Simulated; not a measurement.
A run for the program: R-B3LYP/def2-TZVPP on H2O2 (SMILES OO).

Input:
```yaml
crystal:
  periodic: [false, false, false]
  atoms:
    - {symbol: O, position_ang: [-0.61679062, -0.06107675, 0.38092056]}
    - {symbol: O, position_ang: [0.61684336, -0.05749667, -0.38139209]}
    - {symbol: H, position_ang: [-1.18862463, 0.45220175, -0.20384340]}
    - {symbol: H, position_ang: [1.18822265, 0.45162336, 0.20743756]}
basis:
  gaussian:
    orbitals: def2-TZVPP
hamiltonian:
  xc: {name: B3LYP}
accuracy: high
phonons: {}
scf: {lower_state_search: off}
```

Output:

```
WARN dft: RAYON_NUM_THREADS=1 ignored (pool sized by the plan → 1); use --threads N
Functional definition: B3LYP
these checks for a lower state are left out or cut short: stability, starts, cluster_reference, orbital_swaps, neighbouring_geometries, increment
integrals: 0.10 GiB planned
1659 factors; integrals over basis functions are off by at most 1.9e-9 eV
mean field: 0.31 GiB planned
mean field evaluation 1: about -4123.1247 eV, gradient 4.1e1 eV
mean field evaluation 2: about -4121.1636 eV, gradient 5.4e1 eV
mean field evaluation 4: about -4125.8248 eV, gradient 4.0e-1 eV
mean field evaluation 8: about -4125.8248 eV, gradient 3.8e-3 eV
mean field evaluation 16: about -4125.8248 eV, gradient 2.8e-7 eV
mean field -4125.82484631 eV, -151.6212665175 hartree, gradient 2.6e-8 eV, S^2 0.000000; 0 other end points of the search recorded, 0 dependent functions left out
the calculation of the forces begins
reference -4125.82487293 eV, -151.6212674956 hartree; 9, 9 occupied and 81, 81 virtual orbitals, 1659 factors
these checks for a lower state are left out or cut short: stability, starts, cluster_reference, orbital_swaps, neighbouring_geometries, increment
integrals: 0.10 GiB planned
1659 factors; integrals over basis functions are off by at most 1.9e-9 eV
mean field: 0.31 GiB planned
mean field -4125.82471981 eV, -151.6212618685 hartree, gradient 2.5e-8 eV, S^2 0.000000; 0 other end points of the search recorded, 0 dependent functions left out
the calculation of the forces begins
reference -4125.82474642 eV, -151.6212628465 hartree; 9, 9 occupied and 81, 81 virtual orbitals, 1659 factors
these checks for a lower state are left out or cut short: stability, starts, cluster_reference, orbital_swaps, neighbouring_geometries, increment
integrals: 0.10 GiB planned
1659 factors; integrals over basis functions are off by at most 1.9e-9 eV
mean field: 0.31 GiB planned
mean field -4125.82472019 eV, -151.6212618825 hartree, gradient 3.4e-8 eV, S^2 0.000000; 0 other end points of the search recorded, 0 dependent functions left out
the calculation of the forces begins
reference -4125.82474681 eV, -151.6212628608 hartree; 9, 9 occupied and 81, 81 virtual orbitals, 1659 factors
these checks for a lower state are left out or cut short: stability, starts, cluster_reference, orbital_swaps, neighbouring_geometries, increment
integrals: 0.10 GiB planned
1659 factors; integrals over basis functions are off by at most 1.9e-9 eV
mean field: 0.31 GiB planned
mean field evaluation 32: about -4125.8249 eV, gradient 1.6e-1 eV
mean field -4125.82479550 eV, -151.6212646501 hartree, gradient 3.3e-8 eV, S^2 0.000000; 0 other end points of the search recorded, 0 dependent functions left out
the calculation of the forces begins
reference -4125.82482211 eV, -151.6212656282 hartree; 9, 9 occupied and 81, 81 virtual orbitals, 1659 factors
these checks for a lower state are left out or cut short: stability, starts, cluster_reference, orbital_swaps, neighbouring_geometries, increment
integrals: 0.10 GiB planned
1659 factors; integrals over basis functions are off by at most 1.9e-9 eV
mean field: 0.31 GiB planned
mean field -4125.82479544 eV, -151.6212646479 hartree, gradient 3.3e-8 eV, S^2 0.000000; 0 other end points of the search recorded, 0 dependent functions left out
the calculation of the forces begins
reference -4125.82482205 eV, -151.6212656260 hartree; 9, 9 occupied and 81, 81 virtual orbitals, 1659 factors
these checks for a lower state are left out or cut short: stability, starts, cluster_reference, orbital_swaps, neighbouring_geometries, increment
integrals: 0.10 GiB planned
1659 factors; integrals over basis functions are off by at most 1.9e-9 eV
mean field: 0.31 GiB planned
mean field -4125.82475156 eV, -151.6212630353 hartree, gradient 3.6e-8 eV, S^2 0.000000; 0 other end points of the search recorded, 0 dependent functions left out
the calculation of the forces begins
reference -4125.82477817 eV, -151.6212640134 hartree; 9, 9 occupied and 81, 81 virtual orbitals, 1659 factors
these checks for a lower state are left out or cut short: stability, starts, cluster_reference, orbital_swaps, neighbouring_geometries, increment
integrals: 0.10 GiB planned
1659 factors; integrals over basis functions are off by at most 1.9e-9 eV
mean field: 0.31 GiB planned
mean field -4125.82475131 eV, -151.6212630261 hartree, gradient 2.9e-8 eV, S^2 0.000000; 0 other end points of the search recorded, 0 dependent functions left out
the calculation of the forces begins
reference -4125.82477792 eV, -151.6212640041 hartree; 9, 9 occupied and 81, 81 virtual orbitals, 1659 factors
these checks for a lower state are left out or cut short: stability, starts, cluster_reference, orbital_swaps, neighbouring_geometries, increment
integrals: 0.10 GiB planned
1659 factors; integrals over basis functions are off by at most 1.9e-9 eV
mean field: 0.31 GiB planned
mean field -4125.82478065 eV, -151.6212641043 hartree, gradient 2.6e-8 eV, S^2 0.000000; 0 other end points of the search recorded, 0 dependent functions left out
the calculation of the forces begins
reference -4125.82480726 eV, -151.6212650822 hartree; 9, 9 occupied and 81, 81 virtual orbitals, 1659 factors
these checks for a lower state are left out or cut short: stability, starts, cluster_reference, orbital_swaps, neighbouring_geometries, increment
integrals: 0.10 GiB planned
1659 factors; integrals over basis functions are off by at most 1.9e-9 eV
mean field: 0.31 GiB planned
mean field evaluation 64: about -4125.8248 eV, gradient 3.3e-5 eV
mean field -4125.82478082 eV, -151.6212641108 hartree, gradient 2.6e-8 eV, S^2 0.000000; 0 other end points of the search recorded, 0 dependent functions left out
the calculation of the forces begins
reference -4125.82480744 eV, -151.6212650890 hartree; 9, 9 occupied and 81, 81 virtual orbitals, 1659 factors
these checks for a lower state are left out or cut short: stability, starts, cluster_reference, orbital_swaps, neighbouring_geometries, increment
integrals: 0.10 GiB planned
1659 factors; integrals over basis functions are off by at most 1.9e-9 eV
mean field: 0.31 GiB planned
mean field -4125.82480187 eV, -151.6212648842 hartree, gradient 2.0e-8 eV, S^2 0.000000; 0 other end points of the search recorded, 0 dependent functions left out
the calculation of the forces begins
reference -4125.82482849 eV, -151.6212658623 hartree; 9, 9 occupied and 81, 81 virtual orbitals, 1659 factors
these checks for a lower state are left out or cut short: stability, starts, cluster_reference, orbital_swaps, neighbouring_geometries, increment
integrals: 0.10 GiB planned
1659 factors; integrals over basis functions are off by at most 1.9e-9 eV
mean field: 0.31 GiB planned
mean field -4125.82480188 eV, -151.6212648845 hartree, gradient 2.1e-8 eV, S^2 0.000000; 0 other end points of the search recorded, 0 dependent functions left out
the calculation of the forces begins
reference -4125.82482849 eV, -151.6212658626 hartree; 9, 9 occupied and 81, 81 virtual orbitals, 1659 factors
these checks for a lower state are left out or cut short: stability, starts, cluster_reference, orbital_swaps, neighbouring_geometries, increment
integrals: 0.10 GiB planned
1659 factors; integrals over basis functions are off by at most 1.9e-9 eV
mean field: 0.31 GiB planned
mean field -4125.82478044 eV, -151.6212640965 hartree, gradient 1.5e-8 eV, S^2 0.000000; 0 other end points of the search recorded, 0 dependent functions left out
the calculation of the forces begins
reference -4125.82480705 eV, -151.6212650746 hartree; 9, 9 occupied and 81, 81 virtual orbitals, 1659 factors
these checks for a lower state are left out or cut short: stability, starts, cluster_reference, orbital_swaps, neighbouring_geometries, increment
integrals: 0.10 GiB planned
1659 factors; integrals over basis functions are off by at most 1.9e-9 eV
mean field: 0.31 GiB planned
mean field -4125.82478060 eV, -151.6212641027 hartree, gradient 1.9e-8 eV, S^2 0.000000; 0 other end points of the search recorded, 0 dependent functions left out
the calculation of the forces begins
reference -4125.82480722 eV, -151.6212650808 hartree; 9, 9 occupied and 81, 81 virtual orbitals, 1659 factors
Total energy: -4125.82487293 eV, -151.6212674956 hartree
Atom 0 at    -0.616791    -0.061077     0.380921 Å, force     0.000001    -0.000004     0.000008 eV/Å
Atom 1 at     0.616843    -0.057497    -0.381392 Å, force    -0.000001    -0.000004    -0.000008 eV/Å
Atom 2 at    -1.188625     0.452202    -0.203843 Å, force    -0.000003     0.000004    -0.000005 eV/Å
Atom 3 at     1.188223     0.451623     0.207438 Å, force     0.000003     0.000004     0.000005 eV/Å
Dipole moment:    -0.000164     0.368786     0.001467 e Å
Vibrations: 363.74 948.71 1321.88 1441.08 3771.71 3772.55 cm⁻¹, zero-point energy 0.720327 eV
Checks for a lower state left out: stability, starts, cluster_reference, orbital_swaps, neighbouring_geometries, increment
```

The calculation finished and met its thresholds.

Cost: very roughly 50 core-seconds.
